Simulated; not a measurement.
Reaction (substitution at a C–N bond): `NCSS` + CH₃NH₂ → `CNCSS` + NH₃

Program: an electronic-structure code. Geometries: PBE0-D4/def2-TZVP. ΔE: electronic, gas phase. CBS: MP2 limit from def2 TZ/QZ plus the TZ coupled-cluster correction, frozen cores. This one scheme is used for every species. Each species was taken in one conformer, which may not be the lowest.

`NCSS`:

Cartesian coordinates in Å:
```
N -1.069 -0.205 -0.926
C -0.498 -0.641 0.301
S 0.296 0.637 1.376
S 1.695 1.421 0.120
H -1.770 0.509 -0.776
H -0.356 0.179 -1.535
H 0.251 -1.411 0.110
H -1.265 -1.065 0.956
H 2.716 0.578 0.374
```

CH₃NH₂:

Cartesian coordinates in Å:
```
C 0.320 0.138 0.449
N -0.609 0.091 -0.667
H 0.890 -0.786 0.627
H -0.227 0.373 1.365
H 1.036 0.946 0.290
H -1.290 -0.646 -0.535
H -0.120 -0.116 -1.529
```

`CNCSS`:

Z-matrix (Å, degrees):
```
C
N 1 1.447
H 1 1.091 2 109.3
H 1 1.093 2 109.3 3 -117.7
H 1 1.098 2 113.7 3 121.7
C 2 1.414 1 115.7 3 179.7
H 2 1.013 1 111.3 3 -53.6
S 6 1.863 2 117.4 1 61.3
H 6 1.090 2 110.2 1 -176.4
H 6 1.095 2 110.7 1 -56.0
S 8 2.037 6 101.2 2 56.6
H 11 1.349 8 99.5 6 87.4
```

NH₃:

```xyz
4

N     0.178    0.004   -0.219
H     0.617   -0.364    0.617
H    -0.161    0.931    0.007
H    -0.634   -0.572   -0.406
```

```tsv
species	HF/def2-QZVPP energy (Eh)
`NCSS`	-890.37658
CH₃NH₂	-95.26228
`CNCSS`	-929.41678
NH₃	-56.22439
```

Task: Work out ΔE.

Result: ΔE = (-929.41678) + (-56.22439) − (-890.37658) − (-95.26228) = -0.00231 Eh = -6.1 kJ/mol. CCSD(T)/CBS gives -18.1 kJ/mol.

Largest T1 diagnostic among the species: 0.012.

In def2-TZVPP, CCSD(T) changes the Hartree–Fock value by −11.7 kJ/mol (the triples alone add −2.2 kJ/mol) and MP2 changes it by −14.6 kJ/mol. The D4 term adds −6.8 kJ/mol with B3LYP and −4.0 kJ/mol with PBE0; it sums over pairs of atoms, weighted by their polarisabilities, and B3LYP, whose exchange is more repulsive, gets the larger term.

B3LYP here is the variant with VWN-RPA as its local correlation; programs differ in this.

Wall times of runs on species here (4 to 12 atoms): PBE0-D4/def2-TZVPP single point (4 runs), 0.46 to 4 s each on 2 to 4 threads; CCSD(T)/def2-QZVPP single point, 10 s on 2 threads; PBE0-D4/def2-TZVP relaxation (4 runs), 2.4 to 38 s each on 2 to 4 threads; MP2/def2-QZVPP single point (3 runs), 4.9 to 31 s each on 2 to 4 threads; PBE0-D4/def2-TZVP vibrational analysis (3 runs), 7.5 s to 2 min each on 2 threads; CCSD(T)/def2-TZVPP single point (4 runs), 1.6 s to 4 min each on 2 to 4 threads. They ran on various AMD EPYC and Arm Neoverse processors (where recorded). Some hosts were shared, so the times are rough. The program was a development build.
